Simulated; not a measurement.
# C3H3N: rigid scan of one bond length, by script

How does the energy of C3H3N change as one bond is stretched? The task is a rigid scan of one bond length, for C3H3N. SMILES: C[C]C#N.

Computed with an electronic-structure code, driven from Python. Level of theory: PBE0/def2-SVP.

**1. The system**

Bond lengths: C1–C2 1.520 Å, C2–C3 1.467 Å, C3–N4 1.157 Å, C1–H5 1.111 Å, C1–H6 1.109 Å, C1–H7 1.111 Å. Angles: C1–C2–C3 110.8°, C2–C1–H5 110.3°, C2–C1–H6 109.0°, C2–C1–H7 110.3°, H5–C1–H6 108.8°, H5–C1–H7 109.7°, H6–C1–H7 108.8°, C2–C3–N4 180.0°.

c3h3n.xyz, read by the script:

```xyz
7

C    -0.88150    0.05490   -0.00820
C     0.37290    0.91010    0.06520
C     1.57640    0.07250    0.02600
N     2.52610   -0.58800   -0.00500
H    -0.89890   -0.52280   -0.95700
H    -1.77180    0.71600    0.02360
H    -0.92330   -0.64260    0.85540
```

**2. The code**

Contents of scan.py:

```python
"""Stretching a bond of C3H3N, the rest held rigid."""

import dft as az
import numpy as np

system = az.Crystal.molecule_from_extxyz("c3h3n.xyz")

symbols = [site.symbol for site in system.cartesian_sites]
start = np.array([site.position_ang for site in system.cartesian_sites])
axis = (start[6] - start[0]) / np.linalg.norm(start[6] - start[0])
moving = [6]
lengths, energies = [0.978, 1.022, 1.066, 1.111, 1.155, 1.2, 1.244, 1.311], []
for length in lengths:
    xyz = start.copy()
    xyz[moving] += (length - np.linalg.norm(start[6] - start[0])) * axis
    point = az.Crystal.molecule()
    for symbol, place in zip(symbols, xyz):
        point = point.atom(symbol, place.tolist())
    calculation = point.calculation()
    calculation = calculation.basis(gaussian="def2-SVP")
    calculation = calculation.functional("pbe0").spin("collinear", total=2)
    calculation = calculation.scf(lower_state_search="off")
    r = calculation.run(threads=1, backend="cpu").report
    energies.append(r["free_energy_ev"])
    print(f"r = {length:6.3f} A  E = {energies[-1]:.5f} eV  <S^2> = {abs(r['mean_field']['state']['spin_squared']):.3f}")

# quartic fit about the minimum
fit = np.polynomial.Polynomial.fit(lengths, np.array(energies) - min(energies), 4).convert()
roots = [r.real for r in fit.deriv().roots() if abs(r.imag) < 1e-9 and fit.deriv(2)(r.real) > 0]
r_e = min(roots, key=lambda r: abs(r - lengths[int(np.argmin(energies))]))
print(f"minimum of the fit at {r_e:.4f} A, force constant {fit.deriv(2)(r_e):.2f} eV/A^2")
```

**3. Launch**

Command:

```
$ python scan.py
```

Output:

```text
r =  0.978 A  E = -4636.14827 eV  <S^2> = 2.026
r =  1.022 A  E = -4636.35158 eV  <S^2> = 2.026
r =  1.066 A  E = -4636.45307 eV  <S^2> = 2.026
r =  1.111 A  E = -4636.47474 eV  <S^2> = 2.026
r =  1.155 A  E = -4636.43374 eV  <S^2> = 2.026
r =  1.200 A  E = -4636.34310 eV  <S^2> = 2.026
r =  1.244 A  E = -4636.21839 eV  <S^2> = 2.026
r =  1.311 A  E = -4635.97990 eV  <S^2> = 2.026
minimum of the fit at 1.1018 A, force constant 33.51 eV/A^2
```

It took 14 s on 1 thread of Arm Neoverse V2, shared host; peak memory 0.19 GiB.

**4. Run by run**

The 8 runs, in the order started:

| run | distance (Å) | energy from run 4 (eV) | <S²> | SCF cycles | CPU time (s) |
| --- | --- | --- | --- | --- | --- |
| 1 | 0.98 | 0.3265 | 2.03 | 26 | 1.7 |
| 2 | 1.02 | 0.1232 | 2.03 | 26 | 1.7 |
| 3 | 1.07 | 0.0217 | 2.03 | 25 | 1.7 |
| 4 | 1.11 | 0.0000 | 2.03 | 25 | 1.7 |
| 5 | 1.16 | 0.0410 | 2.03 | 25 | 1.7 |
| 6 | 1.20 | 0.1316 | 2.03 | 25 | 1.7 |
| 7 | 1.24 | 0.2563 | 2.03 | 25 | 1.7 |
| 8 | 1.31 | 0.4948 | 2.03 | 25 | 1.7 |

**5. Outcome**

```
                        quantity     value
bond length at the fit's minimum  1.1018 Å
                   runs compared         8
                 range of energy  0.495 eV
      lowest point, distance (Å)      1.11
```

The curve has its lowest point inside the range, at 1.11. The ends stand 0.326 and 0.495 eV above it. The distance scanned is the script's pair 0, 6. Caveats:
- The rest of the molecule is held rigid at a force-field or estimated start geometry, and the basis set is modest; single-reference methods fail as a bond breaks.
- The species is open-shell (spin multiplicity 3).
